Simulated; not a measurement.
Geometry (Å), basis def2-TZVP:
```xyz
6

C     -0.23285     0.43112     0.02269
S     -0.20863    -1.33907     0.01703
H      1.14127    -1.49981     0.01968
H     -1.26598     0.77552     0.02699
H      0.29850     0.82054     0.89772
H      0.29144     0.82535    -0.85454
```

Output of a run of the program:

```
Functional definition: B3LYP
integrals: 0.02 GiB planned
627 factors; their error is unknown
mean field: 0.27 GiB planned
mean field evaluation 1: about -11919.2528 eV, gradient 4.9e1 eV
mean field evaluation 2: about -11905.2704 eV, gradient 6.2e1 eV
mean field evaluation 4: about -11929.6036 eV, gradient 3.4e0 eV
mean field evaluation 8: about -11929.6546 eV, gradient 7.5e-2 eV
mean field evaluation 16: about -11929.6638 eV, gradient 1.9e-5 eV
mean field -11929.66378768 eV, -438.4070579805 hartree, gradient 1.9e-5 eV, S^2 0.754567; 0 other end points of the search recorded, 0 dependent functions left out
the calculation of the forces begins
reference -11929.66398987 eV, -438.4070654109 hartree; 13, 12 occupied and 79, 80 virtual orbitals, 627 factors
relax step   1: F+E_penalty+E_count = -11929.80762681 eV  Δ(F+E_penalty+E_count) = +0.000e0 eV  max|allowed force component| = 3.868e-1 eV/Å  Δτ_max = 0.0000 Å  (29 SCF iters, accepted)
these checks for a lower state are left out or cut short: starts, cluster_reference, orbital_swaps, neighbouring_geometries, increment
integrals: 0.02 GiB planned
627 factors; their error is unknown
mean field: 0.27 GiB planned
mean field -11929.67142718 eV, -438.4073387272 hartree, gradient 1.0e-5 eV, S^2 0.754560; 0 other end points of the search recorded, 0 dependent functions left out
the calculation of the forces begins
reference -11929.67162976 eV, -438.4073461718 hartree; 13, 12 occupied and 79, 80 virtual orbitals, 627 factors
relax step   2: F+E_penalty+E_count = -11929.81534127 eV  Δ(F+E_penalty+E_count) = -7.714e-3 eV  max|allowed force component| = 2.210e-1 eV/Å  Δτ_max = 0.0137 Å  (33 SCF iters, accepted)
these checks for a lower state are left out or cut short: starts, cluster_reference, orbital_swaps, neighbouring_geometries, increment
integrals: 0.02 GiB planned
627 factors; their error is unknown
mean field: 0.27 GiB planned
mean field -11929.67215897 eV, -438.4073656198 hartree, gradient 1.0e-5 eV, S^2 0.754561; 0 other end points of the search recorded, 0 dependent functions left out
the calculation of the forces begins
reference -11929.67236173 eV, -438.4073730714 hartree; 13, 12 occupied and 79, 80 virtual orbitals, 627 factors
relax step   3: F+E_penalty+E_count = -11929.81615723 eV  Δ(F+E_penalty+E_count) = -8.160e-4 eV  max|allowed force component| = 1.039e-1 eV/Å  Δτ_max = 0.0057 Å  (33 SCF iters, accepted)
these checks for a lower state are left out or cut short: starts, cluster_reference, orbital_swaps, neighbouring_geometries, increment
integrals: 0.02 GiB planned
627 factors; their error is unknown
mean field: 0.27 GiB planned
mean field evaluation 32: about -11929.6635 eV, gradient 3.9e-1 eV
mean field -11929.67249172 eV, -438.4073778481 hartree, gradient 1.0e-5 eV, S^2 0.754565; 0 other end points of the search recorded, 0 dependent functions left out
the calculation of the forces begins
reference -11929.67269469 eV, -438.4073853072 hartree; 13, 12 occupied and 79, 80 virtual orbitals, 627 factors
relax step   4: F+E_penalty+E_count = -11929.81636103 eV  Δ(F+E_penalty+E_count) = -2.038e-4 eV  max|allowed force component| = 3.995e-2 eV/Å  Δτ_max = 0.0066 Å  (33 SCF iters, accepted)
these checks for a lower state are left out or cut short: starts, cluster_reference, orbital_swaps, neighbouring_geometries, increment
integrals: 0.02 GiB planned
627 factors; their error is unknown
mean field: 0.27 GiB planned
mean field -11929.67253102 eV, -438.4073792924 hartree, gradient 2.7e-5 eV, S^2 0.754564; 0 other end points of the search recorded, 0 dependent functions left out
the calculation of the forces begins
reference -11929.67273391 eV, -438.4073867485 hartree; 13, 12 occupied and 79, 80 virtual orbitals, 627 factors
relax step   5: F+E_penalty+E_count = -11929.81646162 eV  Δ(F+E_penalty+E_count) = -1.006e-4 eV  max|allowed force component| = 1.651e-2 eV/Å  Δτ_max = 0.0039 Å  (27 SCF iters, accepted)
these checks for a lower state are left out or cut short: starts, cluster_reference, orbital_swaps, neighbouring_geometries, increment
integrals: 0.02 GiB planned
627 factors; their error is unknown
mean field: 0.27 GiB planned
mean field -11929.67254093 eV, -438.4073796566 hartree, gradient 7.2e-5 eV, S^2 0.754564; 0 other end points of the search recorded, 0 dependent functions left out
the calculation of the forces begins
reference -11929.67274382 eV, -438.4073871128 hartree; 13, 12 occupied and 79, 80 virtual orbitals, 627 factors
relax step   6: F+E_penalty+E_count = -11929.81646670 eV  Δ(F+E_penalty+E_count) = -5.086e-6 eV  max|allowed force component| = 2.424e-3 eV/Å  Δτ_max = 0.0004 Å  (22 SCF iters, accepted)
these checks for a lower state are left out or cut short: starts, cluster_reference, orbital_swaps, neighbouring_geometries, increment
integrals: 0.02 GiB planned
627 factors; their error is unknown
mean field: 0.27 GiB planned
mean field -11929.67254005 eV, -438.4073796242 hartree, gradient 6.0e-5 eV, S^2 0.754564; 0 other end points of the search recorded, 0 dependent functions left out
the calculation of the forces begins
reference -11929.67274294 eV, -438.4073870803 hartree; 13, 12 occupied and 79, 80 virtual orbitals, 627 factors
relax step   7: F+E_penalty+E_count = -11929.81646699 eV  Δ(F+E_penalty+E_count) = -2.844e-7 eV  max|allowed force component| = 5.476e-4 eV/Å  Δτ_max = 0.0005 Å  (23 SCF iters, accepted)
integrals: 0.02 GiB planned
627 factors; their error is unknown
mean field: 0.27 GiB planned
mean field evaluation 64: about -11929.6725 eV, gradient 3.1e-2 eV
mean field -11929.67254005 eV, -438.4073796242 hartree, gradient 6.0e-5 eV, S^2 0.754564; 1 other end points of the search recorded, 0 dependent functions left out
the calculation of the forces begins
reference -11929.67274294 eV, -438.4073870803 hartree; 13, 12 occupied and 79, 80 virtual orbitals, 627 factors
Total energy: -11929.81666988 eV, -438.4126762979 hartree
Atom 0 at    -0.235282     0.450901     0.022950 Å, force     0.000460    -0.000171    -0.000548 eV/Å
Atom 1 at    -0.204866    -1.326875     0.019642 Å, force     0.000193     0.000029     0.000202 eV/Å
Atom 2 at     1.142066    -1.503141     0.016558 Å, force    -0.000078     0.000055    -0.000015 eV/Å
Atom 3 at    -1.275202     0.768549     0.025973 Å, force    -0.000003     0.000330     0.000143 eV/Å
Atom 4 at     0.300705     0.810605     0.910255 Å, force    -0.000313    -0.000240     0.000435 eV/Å
Atom 5 at     0.296315     0.813614    -0.865798 Å, force    -0.000258    -0.000004    -0.000218 eV/Å
Dipole moment:     0.225686     0.105200    -0.000304 e Å
```

Task: Write an input that produces this run.

Result: Several could match; the one computed here: 
Input:
```yaml
crystal:
  periodic: [false, false, false]
  atoms:
    - {symbol: C, position_ang: [-0.23285467, 0.43112165, 0.02269018]}
    - {symbol: S, position_ang: [-0.20863323, -1.33907149, 0.01703286]}
    - {symbol: H, position_ang: [1.14126851, -1.49980933, 0.01967766]}
    - {symbol: H, position_ang: [-1.26598253, 0.77552284, 0.02699438]}
    - {symbol: H, position_ang: [0.29849576, 0.82053606, 0.89772028]}
    - {symbol: H, position_ang: [0.29144258, 0.82535301, -0.85453572]}
basis:
  gaussian:
    orbitals: def2-TZVP
hamiltonian:
  xc: b3lyp
  dispersion: d3bj
total_charge: 1
magnetization: {spin_polarized: true, initial_magnetization: 1}
relax: {f_tol: 0.002, max_steps: 150}
```
